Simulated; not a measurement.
## Antifluorite Mg2Ge

Computed with r²SCAN (plane waves, PAW).

Numerical settings: plane-wave cutoff 600 eV, 10×10×10 k mesh, finite displacements, scalar-relativistic PAW data made under PBE.

Cell (relaxed at this level):

```
CELL_PARAMETERS angstrom
      0.00000     3.18350     3.18350
      3.18350     0.00000     3.18350
      3.18350     3.18350     0.00000
ATOMIC_POSITIONS crystal
  Mg 0.25000 0.25000 0.25000
  Mg 0.75000 0.75000 0.75000
  Ge 0.00000 0.00000 0.00000
```

```yaml
high_frequency_dielectric_constant: 13.0
dielectric constant ε0 (ions relaxed): 19.6
```
